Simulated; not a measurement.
# What a trial cell of AsS2 relaxes into

All numbers below come from an electronic-structure code, DFT PBE, scalar-relativistic, plane waves, PAW.

AsS2 was placed on the cubic Laves (C15) structure type (Fd-3m, No. 227), with As in place of Mg, S in place of Cu, at a guessed volume.

Input of the last, converged step (default PAW datasets):

```yaml
crystal:
  lattice:
    - [0.0, 3.7643400328, 3.7643400328]
    - [3.7643400328, 0.0, 3.7643400328]
    - [3.7643400328, 3.7643400328, 0.0]
  atoms:
    - { symbol: As, position: [0.5, 0.5, 0.5] }
    - { symbol: As, position: [0.75, 0.75, 0.75] }
    - { symbol: S, position: [0.125, 0.125, 0.125] }
    - { symbol: S, position: [0.625, 0.125, 0.125] }
    - { symbol: S, position: [0.125, 0.125, 0.625] }
    - { symbol: S, position: [0.125, 0.625, 0.125] }
basis:
  ecutwfc: 420
kpoints:
  mp_grid: { grid: [10, 10, 10] }
hamiltonian:
  xc: pbe
scf:
  occupations: { method: gaussian, width: 0.1 }
output:
  forces: true
  stress: true
  eigenvalues: true
relax:
  adjacent_minimum: "off"
  f_tol: 0.01
  max_steps: 80
  cell: { stress_tol: 0.05 }
```

Launched as:

```bash
dft run input.yaml --threads 1 --pin off --max-ram 2560MiB --backend cpu --events-out ev --progress --plain --runs-dir out
```

The run took 19 s on 1 thread of Intel(R) Xeon(R) 6975P-C (Granite Rapids) (shared host), peak memory 0.49 GiB.

End of the output:

```
SCF converged after 6 iterations
Free energy (F): -13313.892814 eV
Harris-Foulkes:  -13313.892814 eV  (|F-HF|=3.64e-12)
Internal energy: -13313.862934 eV  (E = F + TS)
E sigma→0 (E₀):  -13313.877874 eV
Entropy (-TS):   -0.029880 eV (-4.980 meV/atom)
Fermi energy:    10.225833 eV
--- Per-component energies (eV) ---
  E_band       = -405.021324
  E_kinetic    = 619.702171
  E_local      = -3713.277520  (includes V_loc(G=0)·N_el)
  E_nonlocal   = -1224.534334
  E_hartree    = 1982.916794
  E_xc         = -541.749211
  E_vxc        = -501.664442  (∫ρ·V_xc dr)
  E_paw        = -6067.911679  (= ΣΔE_a)
  E_vpaw       = 448.919203  (= ΣTr[D̂ρ^β])
  E_aug_tail   = 0.000024  (compensation charges beyond the density's cutoff)
  E_ewald      = -4369.009178
  E_smearing   = -0.029880  (= −TS)
  E_closure    =  0.000000  (closes the sum)
  Σ components = -13313.892814   (vs F -13313.892814, Δ=0.00e0)
--- Forces (eV/Å), atoms counted from 1 ---
  atom   1  As     0.00000000     0.00000000     0.00000000
  atom   2  As     0.00000000     0.00000000     0.00000000
  atom   3  S      0.00000000     0.00000000     0.00000000
  atom   4  S      0.00000000     0.00000000     0.00000000
  atom   5  S      0.00000000     0.00000000     0.00000000
  atom   6  S      0.00000000     0.00000000     0.00000000
  max |Σ_I F_I| component: 3.47e-18 eV/Å
--- Stress (GPa, compression-positive) ---
        0.000983       0.000000       0.000000
        0.000000       0.000983       0.000000
        0.000000       0.000000       0.000983
  P = ⅓ Tr σ = 0.0010 GPa (0.010 kbar)
--- Relaxed structure (3 steps of the walk, 3 accepted, 1 SCFs on fresh bases) ---
  F+E_penalty+E_count = -13313.89281375 eV   max|allowed force component| = 2.891e-17 eV/Å   (the final SCF, on the basis selected at the relaxed cell)
  cell:  # Å, volume = 104.4669 Å³
    - [0.000000, 3.738088, 3.738088]
    - [3.738088, 0.000000, 3.738088]
    - [3.738088, 3.738088, 0.000000]
  atoms:
    - { symbol: As, position: [0.5, 0.5, 0.5] }
    - { symbol: As, position: [0.750000, 0.750000, 0.750000] }
    - { symbol: S, position: [0.125, 0.125, 0.125] }
    - { symbol: S, position: [0.625000, 0.125, 0.125] }
    - { symbol: S, position: [0.125, 0.125, 0.625000] }
    - { symbol: S, position: [0.125, 0.625000, 0.125] }
```

Total energies depend on the potentials used, so only differences within one code and one set of settings carry meaning.

The result has space group Fd-3m (No. 227). Around As lie 12 S at 3.10 Å and 4 As at 3.24 Å; S is coordinated by 6 S at 2.64 Å and 6 As at 3.10 Å.

Against the elements it lies at 1.11 eV/atom. The zero of energy is the elements' standard structures at the same level; no fitted shifts are applied.

The k mesh leaves about 4 meV/atom of noise in metals.

Symmetry constrained the relaxation, so the result can be a saddle point.